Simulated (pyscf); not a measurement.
H₂B–CH₃ (SMILES BC) + HF (SMILES F) -> H₃C–BH–F (SMILES CBF) + H₂ (SMILES [H][H]), a four-centre exchange (singlet surface; B–H, F–H broken, B–F, H–H formed). PySCF, gas phase, ωB97X-D3(BJ)/def2-SVP geometries. Energies in kJ/mol from the separated reactants.

Small-basis levels: PySCF, no dispersion term, spherical d functions. 

Q: In single points MP2/6-31G* puts the saddle at 31.1 kJ/mol and the reaction energy at -180.7 kJ/mol. Should these be trusted to within a few kcal/mol? Compare with ωB97M-D3(BJ)/def2-TZVP.

A: ωB97M-D3(BJ)/def2-TZVP gives ΔE‡ = 37.4 kJ/mol and ΔE = -141.7 kJ/mol. MP2/6-31G* lies 6.3 kJ/mol under it in the barrier and 39.0 kJ/mol under it in the reaction energy, so the two levels agree to within 12.6 kJ/mol on the barrier but not on the reaction energy, which should not be trusted that closely from MP2/6-31G* alone. ωB97M-D3(BJ)/def2-TZVP has limits of its own. This is the saddle that the search found; another between the same sides may lie lower.
